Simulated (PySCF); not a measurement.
An unknown gives this computed stick spectrum. Level of theory: TDDFT PBE0/def2-SVPD, vertical, gas phase, core orbitals frozen in the response (PySCF). Geometries: GFN2-xTB, one conformer each.

| state | λ (nm) | f |
| --- | --- | --- |
| S1 | 217.3 | 0.0059 |
| S2 | 180.4 | 0.089 |
| S3 | 176.0 | 0.0044 |
| S4 | 173.0 | 0.0071 |
| S5 | 170.6 | 0.034 |
| S6 | 165.1 | 0.0011 |

Triplets computed (Tamm–Dancoff): 4.71, 4.72 eV.

**Question.** Which candidate is it?
A. `c1c[nH]nn1`
B. `Clc1nccs1`
C. `C[C@H](N)CF`

**Answer.** A. Its S1 lies at 5.71 eV; the nearest of the others has S1 at 5.35 eV. S1 is HOMO→LUMO (99%). Löwdin shares by element: HOMO nitrogen 86%, carbon 10% or more; LUMO nitrogen 64%, carbon 21% or more. At the same level the other candidates give, for their lowest levels:
- `Clc1nccs1`: 232 nm (f 0.134); 223 nm (f 0.000); 221 nm (f 0.000); 195 nm (f 0.036); 189 nm (f 0.000); T1 3.61 eV; HOMO -7.31, LUMO -1.24 eV
- `C[C@H](N)CF`: 193 nm (f 0.034); 168 nm (f 0.004); 166 nm (f 0.010); 156 nm (f 0.004); 147 nm (f 0.010); T1 6.13 eV; HOMO -7.21, LUMO 0.63 eV

Without π bonds the low states may be Rydberg-like; a valence basis with one diffuse set may place them up to an eV too high.

Timing: 3 timed runs behind this (TDDFT PBE0/def2-SVPD; inputs of 8 to 13 atoms) took 6.6 to 17 s of wall time each, on one thread of Arm Neoverse V1 or Arm Neoverse V2 (where recorded). Some hosts were shared with other jobs.
